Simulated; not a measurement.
A nudged elastic band was laid between two geometries of BFH2O + H (6 atoms, charge 0, multiplicity 2).

Method: UKS B3LYP-D4/def2-SVP.

```
movable images  : 7
climbing image  : yes
spring          : 5.0 eV/Å²
optimiser       : quadratic models (default)
start path      : through a guess of the saddle point
force threshold : 0.05 eV/Å
iteration limit : 60
end points      : relaxed
```

First end point:

```xyz
6
Properties=species:S:1:pos:R:3
B 0.005 -0.095 -0.249
H 0.019 -0.140 0.959
F 1.123 0.209 -0.893
O -1.092 -0.339 -0.991
H -1.870 -0.553 -0.463
H 0.007 0.071 3.615
```

Last end point:

```xyz
6
Properties=species:S:1:pos:R:3
B -0.033 -0.100 -0.532
H 0.091 -0.022 2.405
F 1.100 0.191 -1.134
O -1.141 -0.365 -1.239
H -1.909 -0.565 -0.688
H 0.084 0.013 3.167
```

Problem. Which bonds break or form, and what moves?

Solution. Bonds broken: B1–H2. Bonds formed: H2–H6. BFH2O + H becomes BFHO + H2.

Problem. Give the energies along the band, and the barrier.

Solution. The run converged. The highest image is number 4 of 0 to 8, 31.8 kJ/mol above the first end and 19.8 kJ/mol above the last; the last end lies 12.0 kJ/mol above the first. A vibrational analysis at the climbing image gives one clearly imaginary mode, 724i cm⁻¹: a first-order saddle point.

```csv
image,path coordinate (Å),energy (kJ/mol),B1–H2 (Å),H2–H6 (Å)
0,0.00,0.0,1.21,2.66
1,0.38,0.4,1.21,2.30
2,0.76,2.7,1.21,1.88
3,1.14,10.4,1.25,1.43
4,1.52,31.8,1.60,0.91
5,1.91,22.9,2.01,0.79
6,2.30,15.2,2.37,0.77
7,2.69,12.4,2.71,0.76
8,3.08,12.0,2.94,0.76
```

Problem. What is the geometry of the highest image?

Solution. 
```xyz
6
Properties=species:S:1:pos:R:3:forces:R:3
B 0.015 -0.068 -0.097 0.00 0.00 0.00
H -0.015 -0.051 1.501 0.00 0.00 0.00
F 1.159 0.213 -0.688 0.00 0.00 0.00
O -1.068 -0.352 -0.835 0.01 0.00 0.00
H -1.858 -0.544 -0.314 -0.01 0.00 0.00
H -0.043 -0.044 2.410 0.00 0.00 0.00
```

Problem. What are the harmonic wavenumbers there?

Solution. 724i, 151, 164, 503, 552, 952, 1062, 1083, 1185, 1489, 2267, 3869 cm⁻¹.

The band took 14 iterations and roughly 3 core-minutes.

The run took 3.3 min on 1 thread of Arm Neoverse V1, on a shared host, peak memory 0.12 GiB.
